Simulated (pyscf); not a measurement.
Structures and frequencies: ωB97X-D3(BJ)/def2-SVP in PySCF.

### Question
PBE/def2-TZVP puts the barrier of `[NH2][Ge]([F])([F])[F]` + `[H]` [doublet] → `[F][Ge]([F])[F]` [doublet] + `[NH3]` (substitution at N; doublet surface; Ge–N broken, H–N formed) at 0.04 eV and the reaction energy at -0.97 eV, from the separated reactants. What do r²SCAN/def2-TZVP, B3LYP-D3(BJ)/def2-TZVP, ωB97M-D3(BJ)/def2-TZVP give on the same structures?

### Answer
r²SCAN: ΔE‡ = 0.17 eV, ΔE = -0.84 eV; B3LYP-D3(BJ): ΔE‡ = 0.20 eV, ΔE = -0.94 eV; ωB97M-D3(BJ): ΔE‡ = 0.52 eV, ΔE = -0.82 eV. PBE's barrier lies under all of them, by 0.12 to 0.48 eV. Its reaction energy lies under all of them, by 0.02 to 0.15 eV. On the product side the descent ends in an adduct with a Ge–N contact, 0.78 eV under the separated species and 2.04 eV under the saddle at ωB97X-D3(BJ)/def2-TZVP. What is counted as broken (Ge–N) persists as a longer contact in the product adduct; parting that adduct is a step of its own. At ωB97X-D3(BJ)/def2-TZVP the barrier from the zero used here is 0.61 eV. Abstraction by the radical was not located in this set and often lies lower. This is the saddle that the search found; another between the same sides may lie lower. The angle at the attacked N is 138°. Elements up to Kr have no core potential and no relativistic terms here.
